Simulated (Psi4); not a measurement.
# SiNH4O (SMILES [O]N[SiH3]): UMP2/may-cc-pVTZ (sfX2C, density fitting, density fitting for correlation)

What is the vertical electron affinity of SiNH4O at UMP2/may-cc-pVTZ (sfX2C, density fitting, density fitting for correlation)? The job is set up through a Python script.

Program for the calculation: Psi4 1.11.

### Step 1. The molecule

SiNH4O has 7 atoms, charge 0, and is taken as a doublet. As SMILES, `[O]N[SiH3]`. Geometry: relaxed at GFN2-xTB.

Bond lengths: O1–N2 1.283 Å, N2–Si3 1.756 Å, N2–H4 1.022 Å, Si3–H5 1.462 Å, Si3–H6 1.460 Å, Si3–H7 1.460 Å. Angles: O1–N2–Si3 120.5°, O1–N2–H4 114.4°, Si3–N2–H4 125.1°, N2–Si3–H5 101.4°, N2–Si3–H6 107.6°, N2–Si3–H7 107.6°, H5–Si3–H6 113.9°, H5–Si3–H7 113.9°, H6–Si3–H7 111.5°.

### Step 2. A single-point energy at UMP2/may-cc-pVTZ (sfX2C, density fitting, density fitting for correlation)

calc.py reads:

```python
import psi4

psi4.set_memory('1600 MB')
psi4.set_num_threads(1)
psi4.set_output_file('psi4.out', False)

m = psi4.geometry("""
0 2
O     -0.60386198    -3.17730992     1.82163929
N     -0.88102811    -1.66014330    -0.04841478
Si     0.63311494     1.29329077    -0.05771224
H     -2.02261167    -2.32838825    -1.45663869
H     -0.19182610     2.32432534    -2.48395050
H     -0.28345892     2.70907358     2.12609307
H      3.34965294     0.83915178     0.09896496
units au
""")

psi4.set_options({
    'basis': 'may-cc-pVTZ',
    'reference': 'uhf',
    'scf_type': 'df',
    'freeze_core': True,
    'mp2_type': 'df',
    'relativistic': 'x2c',
})

result, w = psi4.energy('mp2', return_wfn=True)
print('E =', round(result, 9))
```

The run is started by

```bash
$ python calc.py
```

psi4.out:

```text
[...]
  Running in c1 symmetry.
[...]
  Nuclear repulsion =  108.348355582710155
[...]
  Multiplicity = 2
[...]
  Nalpha       = 17
  Nbeta        = 16
[...]
    Number of basis functions: 162
[...]
    WARNING: The X2C and Dirac Hamiltonians have substatially different eigenvalues!
             This is probably caused by the recontraction of the basis set.
[...]
   @DF-UHF iter   1:  -421.08769354572621   -7.10597e-01   2.41046e-03 DIIS/ADIIS
[...]
   @DF-UHF iter  16:  -421.19524686390815   -4.49063e-12   6.06436e-09 DIIS
[...]
   @S^2 Observed:                7.672752171E-01
[...]
    Orbital Energies [Eh]
    ---------------------
    Alpha Occupied:
       1A    -68.979111     2A    -20.630009     3A    -15.635305
       4A     -6.174431     5A     -4.258125     6A     -4.257607
       7A     -4.257406     8A     -1.472373     9A     -1.058305
      10A     -0.777214    11A     -0.695325    12A     -0.694424
      13A     -0.622630    14A     -0.513901    15A     -0.509869
      16A     -0.468854    17A     -0.400119
    Alpha Virtual:
      18A      0.045297    19A      0.052053    20A      0.058752
      21A      0.067044    22A      0.119771    23A      0.123295
      24A      0.156123    25A      0.158993    26A      0.171913
[...]
  @DF-UHF Final Energy:  -421.19524686390815
   => Energetics <=
    Nuclear Repulsion Energy =            108.3483555827101554
    One-Electron Energy =                -797.1860908088860924
    Two-Electron Energy =                 267.6424883622677839
    Total Energy =                       -421.1952468639081530
  UHF NO Occupations:
  HONO-2 :   15  A 1.9984707
  HONO-1 :   16  A 1.9941456
[...]
 Multipole Moments:
 ------------------------------------------------------------------------------------
     Multipole            Electronic (a.u.)      Nuclear  (a.u.)        Total (a.u.)
 ------------------------------------------------------------------------------------
 L = 1.  Multiply by 2.5417464519 to convert [e a0] to [Debye]
 Dipole X            :         -0.6192429            0.5399628           -0.0792801
 Dipole Y            :         -2.2007870            2.8726710            0.6718840
 Dipole Z            :          0.9038273           -1.6558487           -0.7520214
 Magnitude           :                                                    1.0115580
[...]
```

On the terminal:

```text
E = -421.739451333
```

It took 6.6 s on 1 thread of Intel Xeon Platinum 8259CL at 2.50GHz (Skylake/Cascade Lake), shared host; peak memory 0.37 GiB.

### Step 3. The singlet anion at the same level

job.py reads:

```python
import psi4

psi4.set_memory('1600 MB')
psi4.set_num_threads(1)
psi4.core.set_output_file('output.dat', False)

molecule = psi4.geometry("""
-1 1
O     -0.319550    -1.681360     0.963970
N     -0.466220    -0.878510    -0.025620
Si     0.335030     0.684380    -0.030540
H     -1.070320    -1.232130    -0.770820
H     -0.101510     1.229980    -1.314450
H     -0.150000     1.433580     1.125080
H      1.772560     0.444060     0.052370
""")

psi4.set_options({
    'basis': 'may-cc-pVTZ',
    'reference': 'uhf',
    'scf_type': 'df',
    'freeze_core': True,
    'mp2_type': 'df',
    'relativistic': 'x2c',
})

E, wfn = psi4.energy('mp2', molecule=molecule, return_wfn=True)
print(f'total energy {E:.8f} hartree = {E * 27.211386:.5f} eV')
```

The run is started by

```bash
$ python job.py
```

output.dat:

```text
[...]
  Running in c1 symmetry.
[...]
  Nuclear repulsion =  108.348355561687896
[...]
  Multiplicity = 1
[...]
  Nalpha       = 17
  Nbeta        = 17
[...]
    Number of basis functions: 162
[...]
    WARNING: The X2C and Dirac Hamiltonians have substatially different eigenvalues!
             This is probably caused by the recontraction of the basis set.
[...]
   @DF-UHF iter   1:  -420.93280168695776   -5.55705e-01   3.85560e-03 ADIIS/DIIS
[...]
   @DF-UHF iter  13:  -421.14166917930726   -4.23483e-11   4.55104e-09 DIIS
[...]
   @S^2 Observed:               -3.552713679E-14
[...]
    Orbital Energies [Eh]
    ---------------------
    Alpha Occupied:
       1A    -68.777242     2A    -20.240957     3A    -15.356546
       4A     -5.970965     5A     -4.055337     6A     -4.054304
       7A     -4.053566     8A     -1.114220     9A     -0.740161
      10A     -0.542593    11A     -0.409187    12A     -0.344256
      13A     -0.336987    14A     -0.307799    15A     -0.278303
      16A     -0.124239    17A     -0.034122
    Alpha Virtual:
      18A      0.154860    19A      0.168823    20A      0.173124
      21A      0.202465    22A      0.270152    23A      0.282951
      24A      0.322143    25A      0.330316    26A      0.342252
[...]
  @DF-UHF Final Energy:  -421.14166917930726
   => Energetics <=
    Nuclear Repulsion Energy =            108.3483555616878959
    One-Electron Energy =                -805.4984786849489637
    Two-Electron Energy =                 276.0084539439538389
    Total Energy =                       -421.1416691793072573
  UHF NO Occupations:
  HONO-2 :   15  A 2.0000000
  HONO-1 :   16  A 2.0000000
[...]
 Multipole Moments:
 ------------------------------------------------------------------------------------
     Multipole            Electronic (a.u.)      Nuclear  (a.u.)        Total (a.u.)
 ------------------------------------------------------------------------------------
 L = 1.  Multiply by 2.5417464519 to convert [e a0] to [Debye]
 Dipole X            :         -0.2721773            0.5399628            0.2677855
 Dipole Y            :         -1.1144111            2.8726710            1.7582599
 Dipole Z            :          0.5276136           -1.6558487           -1.1282351
 Magnitude           :                                                    2.1062055
[...]
```

Standard output:

```text
total energy -421.74677547 hartree = -11476.31430 eV
```

It took 5.7 s on 1 thread of Intel Xeon Platinum 8259CL at 2.50GHz (Skylake/Cascade Lake), shared host; peak memory 0.37 GiB.

### Step 4. What came out

At UMP2/may-cc-pVTZ (sfX2C, density fitting, density fitting for correlation), 7 core orbitals frozen:

```
                                                                  quantity          value
                                              doublet SiNH4O: total energy  -421.73945 Eh
doublet SiNH4O: HOMO energy (Hartree–Fock orbitals) (highest over α and β)      -10.89 eV
 doublet SiNH4O: LUMO energy (Hartree–Fock orbitals) (lowest over α and β)        1.23 eV
               doublet SiNH4O: correlation energy (7 core orbitals frozen)     -544.2 mEh
                         doublet SiNH4O: ⟨S²⟩ of the reference determinant          0.767
                                               singlet anion: total energy  -421.74678 Eh
                        singlet anion: HOMO energy (Hartree–Fock orbitals)       -0.93 eV
                        singlet anion: LUMO energy (Hartree–Fock orbitals)        4.21 eV
      singlet anion: HOMO–LUMO gap (to an unbound level, set by the basis)        5.14 eV
                singlet anion: correlation energy (7 core orbitals frozen)     -605.1 mEh
                         vertical electron affinity (to the singlet anion)       0.199 eV
```

In words: At fixed nuclei the extra electron is bound by 0.20 eV (4.6 kcal/mol). 
